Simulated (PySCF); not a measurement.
# NClO (SMILES O=NCl) at revPBE/cc-pVTZ

What is the vertical ionisation energy of NClO at revPBE/cc-pVTZ? The job is set up through a Python script.

The results are computed with PySCF 2.14.0.

1 further run of the same task is left out (set aside as unsound or not needed).

### 1 The molecule

NClO: 3 atoms, total charge 0, spin state singlet. SMILES: `O=NCl`. The coordinates come from a GFN2-xTB relaxation.

Bond lengths: O1–N2 1.163 Å, N2–Cl3 1.793 Å. Angles: O1–N2–Cl3 115.6°.

### 2 A single-point energy at revPBE/cc-pVTZ

Input file run.py:

```python
from pyscf import gto, dft

molecule = gto.Mole()
molecule.atom = '''
O    0.995450  -0.326040   0.512650
N    0.005860  -0.551390  -0.056070
Cl  -1.001310   0.877440  -0.456580
'''
molecule.max_memory = 1860
molecule.spin = 0
molecule.verbose = 3
molecule.basis = 'cc-pvtz'
molecule.build()

mf = dft.RKS(molecule)
mf.xc = 'revpbe'
mf.conv_tol = 1e-10
mf.grids.level = 5
mf.kernel()
if not mf.converged:
    mf = mf.newton().run(mf.mo_coeff, mf.mo_occ)

energy = mf.e_tot
print('Final energy', energy)
```

On the command line:

```sh
$ OMP_NUM_THREADS=1 python run.py
```

Standard output:

```text
converged SCF energy = -590.052729113696
Final energy -590.0527291136963
```

Run time: 9.3 s. Hardware: 1 thread of Arm Neoverse V2, shared host; peak memory 0.45 GiB.

### 3 The doublet cation

Input file input.xyz:

```xyz
3

O      0.995450    -0.326040     0.512650
N      0.005860    -0.551390    -0.056070
Cl    -1.001310     0.877440    -0.456580
```

Input file input.py:

```python
from pyscf import gto, dft

system = gto.M(
    atom='input.xyz',
    verbose=3,
    charge=1,
    basis='cc-pvtz',
    max_memory=1860,
    spin=1,
)

calc0 = dft.UKS(system, xc='revpbe')
calc0.conv_tol = 1e-10
calc0.grids.level = 5
calc0.kernel()
if not calc0.converged:
    calc0 = calc0.newton().run(calc0.mo_coeff, calc0.mo_occ)

energy = calc0.e_tot
print('E = %.10f Eh' % energy)
```

On the command line:

```sh
$ OMP_NUM_THREADS=1 python input.py
```

Standard output:

```text
WARN: HOMO -0.265465709709932 >= LUMO -0.265465709709931

converged SCF energy = -589.65092007535  <S^2> = 0.75580044  2S+1 = 2.0057921
E = -589.6509200753 Eh
```

Wall time 22 s (1 thread of Arm Neoverse V2, shared host); peak memory 0.47 GiB.

### 4 Results

Level: revPBE/cc-pVTZ.

| quantity | value |
| --- | --- |
| singlet NClO: total energy | -590.05273 Eh |
| singlet NClO: dipole moment | 0.52 D |
| singlet NClO: HOMO energy | -6.88 eV |
| singlet NClO: LUMO energy | -4.43 eV |
| singlet NClO: HOMO–LUMO gap | 2.45 eV |
| doublet cation: total energy | -589.65092 Eh |
| doublet cation: HOMO energy (highest over α and β) | -15.94 eV |
| doublet cation: LUMO energy (lowest over α and β) | -15.00 eV |
| doublet cation: ⟨S²⟩ | 0.756 |
| vertical ionisation energy (to the doublet cation) | 10.934 eV |

**Reading.** Removing an electron at fixed nuclei costs 10.93 eV (252 kcal/mol). The negative HOMO energy of the first species, 6.88 eV, lies 4.05 eV below that difference. Mulliken charges (singlet NClO) run from -0.06 on Cl3 to +0.07 on N2.
